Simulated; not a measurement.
# C2HNa, SMILES C#[C][Na]: a ladder of basis sets

Program: the program's Python interface.

The cells in order, each with its output:

**Cell 1**
```python
import dft as az
```

**Cell 2**
```python
geometry = (
    az.Crystal.molecule()
    .atom("C", [-0.0622, 0.8199, -0.1187])
    .atom("C", [0.0257, -0.3227, 0.0414])
    .atom("Na", [0.2516, -2.4734, 0.3428])
    .atom("H", [0.0378, 0.8199, -0.1187])
)
```

**Cell 3**
```python
model = geometry.calculation().correlation("MP2")
```

**Cell 4**
```python
energies = {}
for basis in ["cc-pVDZ", "cc-pVTZ"]:
    r = model.basis(gaussian=basis).run(threads=1, pin="off").report
    size = r["n_frozen"] + r["n_occupied"][0] + r["n_virtual"][0]
    energies[basis] = (r["reference_energy_ev"] / 27.211386246, r["free_energy_ev"] / 27.211386246)
    print(f"{basis:14s} {size:4d} orbitals  reference {energies[basis][0]:14.6f} Ha  total {energies[basis][1]:14.6f} Ha")
```
Output:
```text
cc-pVDZ          51 orbitals  reference    -218.037182 Ha  total    -218.311699 Ha
cc-pVTZ         108 orbitals  reference    -218.201152 Ha  total    -218.558595 Ha
```

**Cell 5**
```python
# two-point extrapolation: the basis-set error of the correlation energy falls as X^-3
small, large = (energies[b][1] - energies[b][0] for b in ("cc-pVDZ", "cc-pVTZ"))
limit = (3 ** 3 * large - 2 ** 3 * small) / (3 ** 3 - 2 ** 3)
print(f"correlation energy: {small:.6f} and {large:.6f} Ha, extrapolated {limit:.6f} Ha")
print(f"share caught by the larger set: {100 * large / limit:.1f} %")
```
Output:
```text
correlation energy: -0.274517 and -0.357443 Ha, extrapolated -0.392359 Ha
share caught by the larger set: 91.1 %
```

What to keep in mind:
- The input holds a mistake (two atoms almost overlap), so what it prints is no property of C2HNa.
- The geometry is a force-field or estimated start, not a minimum of this method, and the last set is no limit. 
- Inner cores stay frozen; the shell under the valence of alkali and alkaline-earth atoms is correlated with it.
- An extrapolation from small basis sets is rough.
- Finished in 5.2 s on 1 thread of Intel(R) Xeon(R) Platinum 8259CL CPU @ 2.50GHz (Skylake/Cascade Lake), on a shared host, peak memory 0.2 GiB.
